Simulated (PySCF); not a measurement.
# [SiH3]− (SMILES [SiH3-]): M06-2X/6-31G

Aim: the vertical ionisation energy of [SiH3]− at M06-2X/6-31G, from 2 runs. Input form: a Python script.

The calculation is run with PySCF 2.14.0.

6 further runs of the same task are left out: 6 set aside as unsound or not needed.

**1. The system as given**

[SiH3]− has 4 atoms, charge -1, and is taken as a singlet. As SMILES, `[SiH3-]`. The coordinates come from a PBE0-D4/def2-TZVPD relaxation.

Bond lengths: Si1–H2 1.546 Å, Si1–H3 1.546 Å, Si1–H4 1.546 Å. Angles: H2–Si1–H3 94.1°, H2–Si1–H4 94.1°, H3–Si1–H4 94.1°.

**2. The energy at M06-2X/6-31G**

geometry.xyz

```xyz
4
H3Si
Si     0.539700    -0.050700    -0.300900
H      0.426600     0.622300     1.085900
H     -0.298500    -1.283700     0.106800
H     -0.667800     0.712200    -0.891800
```

job.py

```python
from pyscf import gto, dft

mol = gto.M(
    atom='geometry.xyz',
    charge=-1,
    verbose=3,
    max_memory=1860,
    spin=0,
    basis='6-31g',
)

mf = dft.RKS(mol)
mf.xc = 'm06-2x'
mf.grids.level = 5
mf.conv_tol = 1e-10
mf.kernel()
if not mf.converged:
    mf = mf.newton().run(mf.mo_coeff, mf.mo_occ)

e_tot = mf.e_tot
print('Final energy', e_tot)
```

Started as:

```
OMP_NUM_THREADS=1 python job.py
```

Log:

```text
converged SCF energy = -291.187988472997
Final energy -291.1879884729967
```

It took 2.5 s on 1 thread of Arm Neoverse V1, shared host; peak memory 0.18 GiB.

**3. Doublet neutral SiH3 at the same level**

job.py

```python
from pyscf import gto, dft

mol = gto.M(
    atom='''
Si     0.539700    -0.050700    -0.300900
H      0.426600     0.622300     1.085900
H     -0.298500    -1.283700     0.106800
H     -0.667800     0.712200    -0.891800
''',
    verbose=3,
    max_memory=1860,
    spin=1,
    basis='6-31g',
)

myscf = dft.UKS(mol)
myscf.xc = 'm06-2x'
myscf.grids.level = 5
myscf.conv_tol = 1e-10
myscf.kernel()
if not myscf.converged:
    myscf = myscf.newton().run(myscf.mo_coeff, myscf.mo_occ)

etot = myscf.e_tot
print(f'total energy: {etot:.8f} hartree')
```

Started as:

```
OMP_NUM_THREADS=1 python job.py
```

Log:

```text
converged SCF energy = -291.128460823251  <S^2> = 0.75180871  2S+1 = 2.0018079
total energy: -291.12846082 hartree
```

It took 4.2 s on 1 thread of Arm Neoverse V1, shared host; peak memory 0.2 GiB.

**4. Summary of results**

Level: M06-2X/6-31G.

```
                                                              quantity          value
                                         singlet [SiH3]−: total energy  -291.18799 Eh
                                          singlet [SiH3]−: HOMO energy       -0.13 eV
                                          singlet [SiH3]−: LUMO energy        8.01 eV
singlet [SiH3]−: HOMO–LUMO gap (to an unbound level, set by the basis)        8.14 eV
                                    doublet neutral SiH3: total energy  -291.12846 Eh
                                   doublet neutral SiH3: dipole moment         1.05 D
              doublet neutral SiH3: HOMO energy (highest over α and β)       -8.49 eV
               doublet neutral SiH3: LUMO energy (lowest over α and β)       -3.50 eV
                                            doublet neutral SiH3: ⟨S²⟩          0.752
                   vertical detachment energy (to the doublet neutral)       1.620 eV
```

What this shows: The vertical ionisation energy comes to 1.62 eV (37 kcal/mol). −ε(HOMO) before ionisation, 0.13 eV, is 1.49 eV below this ionisation energy. Mulliken charges (singlet [SiH3]−) run from -0.41 on Si1 to -0.20 on H2; they depend strongly on the basis. Mulliken charges (doublet neutral SiH3) run from -0.08 on H2 to +0.25 on Si1; they depend strongly on the basis.
